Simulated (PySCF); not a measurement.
Unknown compound

An unknown has the formula C$_{6}$H$_{8}$. Its calculated NMR data are:

$^{1}$H NMR (400 MHz, computed): δ 2.89 (ttd, J = 4.0, 2.6, 1.4 Hz, 1H), 2.62 (m, 2H), 2.13 (quint of d, J = 4.8, 1.4 Hz, 1H), 1.71 (m, 2H), 1.70 (dd, J = 8.2, 2.6 Hz, 2H).

$^{13}$C{$^{1}$H} NMR (computed): δ 39.1 (CH), 38.0 (CH2, 2C), 34.5 (CH), 19.3 (CH, 2C).

- geometry from GFN2-xTB
- couplings computed with B3LYP/pcJ-1 (without the spin–dipole term)
- shieldings: GIAO PBE0/pcSseg-1
- run in PySCF 2.14
- gas phase, a single conformation, no relativistic terms, averaged over atoms made equivalent by symmetry, fast rotation or ring inversion

Shifts are taken against calculated references (same method and geometry level): TMS for $^{1}$H, $^{13}$C.

Q: Which candidate is it?
A. CC#CC1CC1
B. C=C(C)C#CC
C. C1[C@H]2C[C@H]3[C@@H]1[C@@H]23
D. C=C[C@@H]1CC1=C
E. C1=C[C@@H]2C[C@@H]2C1

A: C. 

The formula gives 3 degrees of unsaturation (3 rings in the answer). 4 carbon signals for 6 carbons: some carbons are equivalent by symmetry or fast rotation. Carbon types of the structure: 4 × CH, 2 × CH2, which accounts for all hydrogens. δC 39.1: sp3 CH in a ring; aliphatic region, no heteroatom directly attached. δC 38.0: sp3 CH2 in a ring; aliphatic region, no heteroatom directly attached. δC 34.5, 19.3: three-membered-ring carbon. δH 2.89, 1.71: hydrogen on a three-membered-ring carbon. δH 2.62, 1.70: hydrogen on an sp3 CH2 in a ring.

The others: C=C[C@@H]1CC1=C would give 6 carbon signals, not 4; C1=C[C@@H]2C[C@@H]2C1 would give 6 carbon signals, not 4; C=C(C)C#CC would give 6 carbon signals, not 4; CC#CC1CC1 would give 5 carbon signals, not 4.

Splittings below 1 Hz are ignored in the labels, and close J values are merged. Couplings among chemically equivalent protons are left out too, so labels in AA′BB′ or AA′XX′ sets are apparent multiplicities. Unscaled 3J(H,H) at this level run about 10 % above measured values. Shifts are as computed. Against solution values, carbons near 30 ppm lie about +3 ppm off and those near 130 ppm about +5 ppm. Of 1211 compounds with measured shifts, 218 miss one by over three times the rms of a fit or turn the order of signals round; such compounds aren't used in these exercises.

Wall time of the runs with 14 atoms in the input: PBE0/pcSseg-1 NMR shielding (5 runs), 12 to 22 s each; B3LYP/pcJ-1 indirect spin-spin coupling, 30 s. They ran on one thread of Arm Neoverse N1 (where recorded). Each time covers all that its run computed. Some hosts were shared with other jobs, which can slow a run.
